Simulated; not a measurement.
Reactions of `OC1(O)C=N1`.

Computed with an electronic-structure code on PBE0-D4/def2-TZVP structures; ΔE is electronic, products minus reactants. CCSD(T)/CBS is the MP2 limit (def2-TZVPP, def2-QZVPP) plus CCSD(T) − MP2 in def2-TZVPP, frozen cores. This one scheme is used for every species, atoms too. Functionals use def2-TZVPP. No spin–orbit coupling; open shells (•) take unrestricted orbitals. Spin–orbit coupling would lower the free atoms: a little for C, O. One conformer a species, not always the lowest.

| reaction | CCSD(T)/CBS(def2) (kJ/mol) |
| --- | --- |
| `OC1(O)C=N1` + NH₃ → `NC1(O)C=N1` + H₂O | ? |
| `OC1(O)C=N1` + CH₃NH₂ → `CNC1(O)C=N1` + H₂O | -19 |
| `OC1(O)C=N1` → `N=C=C(O)O` | 7 |
| `OC1(O)C=N1` → `NC(=O)C=O` | -199 |
| `OC1(O)C=N1` → 2 C• + 3 H• + N• + 2 O• | 3261 |

Question: Fill in the missing values. (Best estimate.)

Answer: The calculation gave: `OC1(O)C=N1` + NH₃ → `NC1(O)C=N1` + H₂O: -6.6 kJ/mol.

Largest T1 diagnostic: 0.016, for `NC(=O)C=O`.

Wall-clock times of runs on species here: PBE0-D4/def2-TZVP vibrational analysis (7 runs), 0.8 s to 3.1 min each. They ran on 2 threads of various AMD EPYC, Arm Neoverse and Intel Xeon processors (where recorded). Some shared hosts; development build.
